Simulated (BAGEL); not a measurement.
**C2H7P (dimethylphosphine) at RI-MP2/6-311+G(d,p) (density fitting with cc-pvqz-jkfit)**

What is the energy change on altering one bond length of C2H7P (dimethylphosphine) at RI-MP2/6-311+G** (density fitting with cc-pvqz-jkfit)? 

The results are computed with BAGEL 1.2.2.

8 further runs of the same task are left out: 8 set aside as unsound or not needed.

### 1 The structure to begin with

C2H7P: 10 atoms, total charge 0, spin state singlet. As SMILES, `CPC`. The shape is that of a PBE0-D4/def2-TZVP optimisation.

Bond lengths: C1–P2 1.844 Å, P2–C3 1.844 Å, C1–H4 1.092 Å, C1–H5 1.092 Å, C1–H6 1.092 Å, P2–H7 1.422 Å, C3–H8 1.092 Å, C3–H9 1.092 Å, C3–H10 1.092 Å. Some angles: C1–P2–C3 100.2°, C1–P2–H7 97.1°, C3–P2–H7 97.1°, P2–C1–H4 113.1°, P2–C1–H5 109.3°, P2–C1–H6 108.8°, P2–C3–H8 108.8°, P2–C3–H9 109.3°, P2–C3–H10 113.1°, H4–C1–H5 109.1°.

### 2 The energy at RI-MP2/6-311+G(d,p) (density fitting with cc-pvqz-jkfit)

Input file calc.json:

```json
{ "bagel" : [

{
  "title" : "molecule",
  "basis" : "6-311+gss.json",
  "df_basis" : "cc-pvqz-jkfit",
  "angstrom" : true,
  "geometry" : [
    { "atom" : "C", "xyz" : [   -0.939890,    0.562750,   -0.912230 ] },
    { "atom" : "P", "xyz" : [    0.641740,    0.851990,   -0.010090 ] },
    { "atom" : "C", "xyz" : [    0.649850,   -0.610720,    1.112180 ] },
    { "atom" : "H", "xyz" : [   -1.045210,   -0.461770,   -1.274720 ] },
    { "atom" : "H", "xyz" : [   -1.003490,    1.248870,   -1.759000 ] },
    { "atom" : "H", "xyz" : [   -1.773550,    0.787080,   -0.243020 ] },
    { "atom" : "H", "xyz" : [    1.509100,    0.316840,   -1.001430 ] },
    { "atom" : "H", "xyz" : [   -0.090800,   -0.454900,    1.899770 ] },
    { "atom" : "H", "xyz" : [    1.627440,   -0.693200,    1.591080 ] },
    { "atom" : "H", "xyz" : [    0.424820,   -1.546950,    0.597430 ] }
  ]
},
{
  "title" : "hf"
},
{
  "title" : "mp2",
  "ncore" : 7
}

]}
```

The basis set 6-311+G** is read from a file made from the Basis Set Exchange's data (not shown).

The run is started by

```bash
BAGEL_NUM_THREADS=1 BAGEL calc.json > calc.out
```

Output:

```text
* using 1 threads per process

  ===============================================================
  ===============================================================

  *** Geometry ***

  { "atom" : "C", "xyz" : [     -1.776135,      1.063443,     -1.723865 ] },
  { "atom" : "P", "xyz" : [      1.212713,      1.610028,     -0.019067 ] },
  { "atom" : "C", "xyz" : [      1.228039,     -1.154094,      2.101716 ] },
  { "atom" : "H", "xyz" : [     -1.975161,     -0.872619,     -2.408872 ] },
  { "atom" : "H", "xyz" : [     -1.896321,      2.360022,     -3.324028 ] },
  { "atom" : "H", "xyz" : [     -3.351524,      1.487366,     -0.459241 ] },
  { "atom" : "H", "xyz" : [      2.851786,      0.598741,     -1.892428 ] },
  { "atom" : "H", "xyz" : [     -0.171587,     -0.859636,      3.590045 ] },
  { "atom" : "H", "xyz" : [      3.075416,     -1.309958,      3.006705 ] },
  { "atom" : "H", "xyz" : [      0.802793,     -2.923312,      1.128979 ] },

  Number of auxiliary basis functions:      717

  Since a DF basis is specified, we compute 2- and 3-index integrals:
    o Being stored without compression. Storage requirement is 0.077 GB

  Number of basis functions:      116
  Number of electrons      :       34

    * METHOD: MOLECULE                             0.66

  *** RHF ***

  === Nuclear Repulsion ===
   113.5542732287

      * DIIS with orbital gradients will be used.

  === RHF iteration (6-311+gss.json) ===
      0       -420.33039005          0.02267615           0.15
      1       -420.52252714          0.01117516           0.14
      2       -420.57104850          0.00154243           0.15
      3       -420.57330013          0.00021344           0.14
      4       -420.57336045          0.00006137           0.15
      5       -420.57336700          0.00001307           0.15
      6       -420.57336729          0.00000378           0.14
      7       -420.57336731          0.00000093           0.14
      8       -420.57336731          0.00000037           0.15
      9       -420.57336731          0.00000009           0.14
     10       -420.57336731          0.00000004           0.15
     11       -420.57336731          0.00000001           0.15
    * SCF iteration converged.

    * Permanent dipole moment:
           (    0.233628,     0.469693,     0.088791) a.u.

    * METHOD: HF                                   2.03

  *** RHF ***

  === Nuclear Repulsion ===
   113.5542732287

      * DIIS with orbital gradients will be used.

  === RHF iteration (6-311+gss.json) ===
      0       -420.57336731          0.00000000           0.14
    * SCF iteration converged.

    * Permanent dipole moment:
           (    0.233628,     0.469693,     0.088791) a.u.

  === DF-MP2 calculation ===

    * freezing 7 orbitals
    * 3-index integral transformation done
    * assembly done

      MP2 correlation energy:   -0.4389638228      0.10

      MP2 total energy:       -421.0123311324

    * METHOD: MP2                                  0.42

  ===============================================================
```

It took 3.3 s on 1 thread of Arm Neoverse V1, shared host; peak memory 0.2 GiB.

### 3 The distorted shape at the same level

Input file job.json:

```json
{ "bagel" : [

{
  "title" : "molecule",
  "basis" : "6-311+gss.json",
  "df_basis" : "cc-pvqz-jkfit",
  "angstrom" : "true",
  "geometry" : [
    { "atom" : "C", "xyz" : [       0.060505,       0.293553,      -1.715284 ] },
    { "atom" : "P", "xyz" : [       1.642135,       0.582793,      -0.813144 ] },
    { "atom" : "C", "xyz" : [       1.650245,      -0.879917,       0.309126 ] },
    { "atom" : "H", "xyz" : [      -0.044815,      -0.730967,      -2.077774 ] },
    { "atom" : "H", "xyz" : [      -0.003095,       0.979673,      -2.562054 ] },
    { "atom" : "H", "xyz" : [      -1.773550,       0.787080,      -0.243020 ] },
    { "atom" : "H", "xyz" : [       2.509495,       0.047643,      -1.804484 ] },
    { "atom" : "H", "xyz" : [       0.909595,      -0.724097,       1.096716 ] },
    { "atom" : "H", "xyz" : [       2.627835,      -0.962397,       0.788026 ] },
    { "atom" : "H", "xyz" : [       1.425215,      -1.816147,      -0.205624 ] }
  ]
},

{ "title" : "hf" },

{ "title" : "mp2", "ncore" : 7 }

]}
```

The basis set 6-311+G** is read from a file made from the Basis Set Exchange's data (not shown).

The run is started by

```bash
BAGEL_NUM_THREADS=1 BAGEL job.json > job.out
```

Output:

```text
* using 1 threads per process

  ===============================================================
  ===============================================================

  *** Geometry ***

  { "atom" : "C", "xyz" : [      0.114338,      0.554735,     -3.241417 ] },
  { "atom" : "P", "xyz" : [      3.103185,      1.101319,     -1.536619 ] },
  { "atom" : "C", "xyz" : [      3.118511,     -1.662802,      0.584163 ] },
  { "atom" : "H", "xyz" : [     -0.084688,     -1.381327,     -3.926424 ] },
  { "atom" : "H", "xyz" : [     -0.005849,      1.851314,     -4.841580 ] },
  { "atom" : "H", "xyz" : [     -3.351524,      1.487366,     -0.459241 ] },
  { "atom" : "H", "xyz" : [      4.742258,      0.090032,     -3.409981 ] },
  { "atom" : "H", "xyz" : [      1.718885,     -1.368345,      2.072493 ] },
  { "atom" : "H", "xyz" : [      4.965888,     -1.818667,      1.489153 ] },
  { "atom" : "H", "xyz" : [      2.693266,     -3.432020,     -0.388573 ] },

  Number of auxiliary basis functions:      717

  Since a DF basis is specified, we compute 2- and 3-index integrals:
    o Being stored without compression. Storage requirement is 0.077 GB

  Number of basis functions:      116
  Number of electrons      :       34

    * METHOD: MOLECULE                             0.64

  *** RHF ***

  === Nuclear Repulsion ===
   110.4430043793

      * DIIS with orbital gradients will be used.

  === RHF iteration (6-311+gss.json) ===
      0       -420.00725708          0.02478387           0.14
      1       -420.19548213          0.01950652           0.14
      2       -420.36365899          0.00265181           0.14
      3       -420.36910316          0.00142551           0.14
      4       -420.37043163          0.00025683           0.14
      5       -420.37054433          0.00009092           0.15
      6       -420.37055921          0.00002278           0.14
      7       -420.37056029          0.00000762           0.14
      8       -420.37056042          0.00000379           0.15
      9       -420.37056045          0.00000169           0.14
     10       -420.37056046          0.00000061           0.14
     11       -420.37056046          0.00000021           0.14
     12       -420.37056046          0.00000008           0.14
     13       -420.37056046          0.00000003           0.14
     14       -420.37056046          0.00000001           0.14
    * SCF iteration converged.

    * Permanent dipole moment:
           (   -0.673804,     0.671548,     0.519826) a.u.

    * METHOD: HF                                   2.43

  *** RHF ***

  === Nuclear Repulsion ===
   110.4430043793

      * DIIS with orbital gradients will be used.

  === RHF iteration (6-311+gss.json) ===
      0       -420.37056046          0.00000000           0.14
    * SCF iteration converged.

    * Permanent dipole moment:
           (   -0.673805,     0.671548,     0.519827) a.u.

  === DF-MP2 calculation ===

    * freezing 7 orbitals
    * 3-index integral transformation done
    * assembly done

      MP2 correlation energy:   -0.4574300309      0.10

      MP2 total energy:       -420.8279904871

    * METHOD: MP2                                  0.40

  ===============================================================
```

It took 3.6 s on 1 thread of Arm Neoverse V1, shared host; peak memory 0.2 GiB.

### 4 Summary of results

At RI-MP2/6-311+G** (density fitting with cc-pvqz-jkfit), 7 core orbitals frozen:

| quantity | value |
| --- | --- |
| first shape: total energy | -421.01233 Eh |
| first shape: correlation energy (7 core orbitals frozen) | -439.0 mEh |
| distorted shape: total energy | -420.82799 Eh |
| distorted shape: correlation energy (7 core orbitals frozen) | -457.4 mEh |
| energy change with the C1–H6 bond stretched from 1.092 to 2.403 Å | 5.016 eV |

**Reading.** One bond (distorted shape) is far stretched, which a spin-restricted single reference describes badly; perturbation theory on it can break down and give far too much correlation. With the C1–H6 bond stretched from 1.092 to 2.403 Å the energy rises by 5.02 eV (116 kcal/mol). The first shape isn't relaxed at this level, so the change isn't measured from a minimum. A restricted reference can't describe the breaking bond well at this length.
